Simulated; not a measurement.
The first iterations of a band of AlH5O (7 atoms, charge 0, multiplicity 1).

Computed with RKS PBE-D4/def2-SVP.

```
movable images  : 7
climbing image  : yes
spring          : 5.0 eV/Å²
optimiser       : quadratic models (default)
start path      : through a guess of the saddle point
force threshold : 0.05 eV/Å
iteration limit : 60
end points      : relaxed
```

Image 0:

```xyz
7
Properties=species:S:1:pos:R:3
Al 0.049 0.046 0.094
H -0.047 0.640 1.595
H 1.416 0.256 -0.722
H -1.330 -0.101 -0.738
O 0.136 -1.929 0.671
H -0.621 -2.429 0.309
H 0.069 -2.009 1.644
```

Image 8:

```xyz
7
Properties=species:S:1:pos:R:3
Al 0.038 -0.542 -0.303
H -0.039 0.242 2.018
H 1.429 0.209 -0.489
H -1.394 0.140 -0.521
O 0.170 -2.237 0.010
H -0.605 -2.816 0.080
H 0.073 -0.520 2.059
```

| iteration | highest image above the first end (eV) | largest band force component (eV/Å) |
| --- | --- | --- |
| 1 | 1.630 | 4.310 |
| 2 | 0.675 | 1.777 |

Q: Does the band converge within its limit, and where does its top end?

A: It converged. It ended after 7 iterations with the highest image 0.474 eV above the first end. A vibrational analysis at the climbing image gives one clearly imaginary mode, 1026i cm⁻¹: a first-order saddle point. The orbitals stay closed-shell, which can raise the energy where a bond breaks towards radicals; this wasn't checked here.

The run took 57 s on 1 thread of AMD EPYC 7R43 64-Core Processor (Zen 3) (shared host), peak memory 0.12 GiB.
